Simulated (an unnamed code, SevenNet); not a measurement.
For SrMoO₄ (I4₁/a, No. 88), the machine-learned potential SevenNet-0 (trained on PBE and PBE+U data) gives:

| Property | Result |
|---|---|
| lattice parameter a | 5.482 Å |
| lattice parameter c | 12.224 Å |

Question: What does r²SCAN-D4 (PAW; the unnamed code) give for the same quantities?

Answer: 
- lattice constant a: 5.395 Å (falls by 1.6 %)
- lattice parameter c: 11.936 Å (shrinks by 2.4 %)

Changes are worked out from the printed values.

Unless a cell is named, each level is at its own relaxed cell (SevenNet-0 15.31, r²SCAN-D4 14.47 Å³/atom).

The unnamed code's density-functional and Hartree–Fock values are scalar-relativistic unless marked +SOC, with PAW data made under PBE.
